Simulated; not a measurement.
Relaxation of CH7N2O (11 atoms, charge 1, multiplicity 1), to a largest force component of 0.02 eV/Å in at most 40 steps.

These are results of UKS B3LYP-D4/STO-3G, not measurements.

```xyz
11
Properties=species:S:1:pos:R:3:forces:R:3
N 0.260 -0.141 -2.128 0.05 0.09 0.88
H -0.662 0.126 -2.478 -1.47 0.40 -0.65
H 0.445 -1.123 -2.340 0.26 -1.57 -0.48
H 0.334 0.020 -1.038 0.26 0.47 2.64
H 0.974 0.440 -2.574 1.10 0.89 -0.84
N -0.817 -0.126 1.997 -2.34 -0.93 1.10
C 0.334 0.332 1.536 1.89 1.03 0.97
O 0.681 0.343 0.360 1.31 -0.11 -5.42
H -1.515 -0.520 1.382 -1.12 -0.61 -0.86
H -1.039 -0.085 2.979 -0.42 0.03 1.66
H 1.004 0.735 2.304 0.48 0.33 1.00
```

Where does it end, and by what steps?

The forces met the threshold. Limits of this set-up: minimal basis, the dipole of an ion depends on the origin. After 13 steps the energy has fallen by 0.876 eV; H9 moved furthest, 0.56 Å. Joined: H4–O8.

| step | energy less start (eV) | largest force component (eV/Å) | accepted |
| --- | --- | --- | --- |
| 0 | 0.0000 | 5.420 | yes |
| 1 | -0.5928 | 1.963 | yes |
| 2 | -0.7414 | 0.986 | yes |
| 3 | -0.7719 | 1.289 | yes |
| 4 | -0.8563 | 0.397 | yes |
| 5 | -0.8740 | 0.161 | yes |
| 6 | -0.8754 | 0.072 | yes |
| 7 | -0.8757 | 0.030 | yes |
| 8 | -0.8759 | 0.025 | yes |
| 9 | -0.8760 | 0.040 | yes |
| 10 | -0.8761 | 0.036 | yes |
| 11 | -0.8762 | 0.027 | yes |
| 12 | -0.8761 | 0.041 | no |
| 13 | -0.8762 | 0.018 | yes |

```xyz
11
Properties=species:S:1:pos:R:3
N 0.141 -0.153 -1.851
H -0.786 0.262 -2.130
H 0.063 -1.198 -1.969
H 0.543 0.204 -0.701
H 0.840 0.174 -2.569
N -0.761 -0.204 1.635
C 0.450 0.419 1.437
O 1.061 0.605 0.310
H -1.333 -0.606 0.862
H -1.147 -0.291 2.600
H 0.929 0.790 2.376
```

Whether the end is a true minimum wasn't checked by a vibrational analysis.

Time of the run: 89 s on 1 CPU thread of a shared host.
